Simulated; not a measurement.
Input file for the program: R-B3LYP/def2-TZVPPD on C2H4 (SMILES C=C). Files ending in .json are basis or fitting sets from the Basis Set Exchange.

Input:
```yaml
crystal:
  periodic: [false, false, false]
  atoms:
    - {symbol: C, position_ang: [-0.64296997, 0.26062258, 0.06777138]}
    - {symbol: C, position_ang: [0.54211024, -0.19981771, 0.44388338]}
    - {symbol: H, position_ang: [-0.91349106, 0.36676118, -0.97638270]}
    - {symbol: H, position_ang: [-1.39484833, 0.55139523, 0.79203356]}
    - {symbol: H, position_ang: [0.81222434, -0.30576896, 1.48926575]}
    - {symbol: H, position_ang: [1.28679951, -0.48807694, -0.28979604]}
basis:
  gaussian:
    orbitals: def2-TZVPPD.json
hamiltonian:
  xc: {name: B3LYP}
scf: {lower_state_search: off}
```

The log:

```
WARN dft: RAYON_NUM_THREADS=1 ignored (pool sized by the plan → 1); use --threads N
Functional definition: B3LYP
these checks for a lower state are left out or cut short: stability, starts, cluster_reference, orbital_swaps, neighbouring_geometries, increment
integrals: 0.03 GiB planned
584 factors; their error is unknown
mean field: 0.39 GiB planned
mean field evaluation 1: about -2133.5830 eV, gradient 5.0e1 eV
mean field evaluation 2: about -2130.7979 eV, gradient 5.8e1 eV
mean field evaluation 4: about -2139.5182 eV, gradient 3.8e-1 eV
mean field evaluation 8: about -2139.5082 eV, gradient 1.1e-1 eV
mean field -2139.50818799 eV, -78.6254756980 hartree, gradient 1.4e-6 eV, S^2 0.000000; 0 other end points of the search recorded, 0 dependent functions left out
reference -2139.50838908 eV, -78.6254830879 hartree; 8, 8 occupied and 134, 134 virtual orbitals, 584 factors
Total energy: -2139.50838908 eV, -78.6254830879 hartree
Checks for a lower state left out: stability, starts, cluster_reference, orbital_swaps, neighbouring_geometries, increment
```

The calculation finished and met its thresholds.

Cost: about 0.5 core-seconds (a rough figure).
